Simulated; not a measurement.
C4H5FO can be A, `COC1(F)C=C1`, or B, `C=C(O)C(=C)F`.

Gas-phase electronic energies from the program, PBE0-D4/def2-TZVP geometries. CCSD(T)/CBS is the MP2 limit (def2-TZVPP, def2-QZVPP) plus CCSD(T) − MP2 in def2-TZVPP, frozen cores. DFT in def2-TZVPP. B3LYP here is the variant with VWN-RPA as its local correlation; programs differ in this. One conformer a species, not always the lowest.

Which isomer does CCSD(T)/CBS put lower? Give the gap. (Best estimate.)

Computed: B, by 166.2 kJ/mol.

Give E(B) − E(A) in kJ/mol with HF/def2-TZVPP, ωB97M-V, MP2/def2-TZVPP, B3LYP, r2SCAN-D4, CCSD/def2-TZVPP, B3LYP-D4. (Estimate.)

The calculation gave: HF/def2-TZVPP -167.4, ωB97M-V -159.1, MP2/def2-TZVPP -160.3, B3LYP -173.4, r2SCAN-D4 -168.6, CCSD/def2-TZVPP -165.0, B3LYP-D4 -174.9. None reverses the order clearly.

Largest T1 diagnostic: 0.012.

From PBE to PBE0 (25 % exact exchange), in def2-TZVPP and without D4, E(B) − E(A) moves by +5.6 kJ/mol.

Wall-clock times of runs on species here (11 atoms): PBE0-D4/def2-TZVPP single point (2 runs), 2.3 to 2.6 s each; CCSD(T)/def2-TZVPP single point (2 runs), 3 to 3.7 min each. They ran on 4 threads of Arm Neoverse V2. The hosts were shared, so the times are rough. The program was a development build.
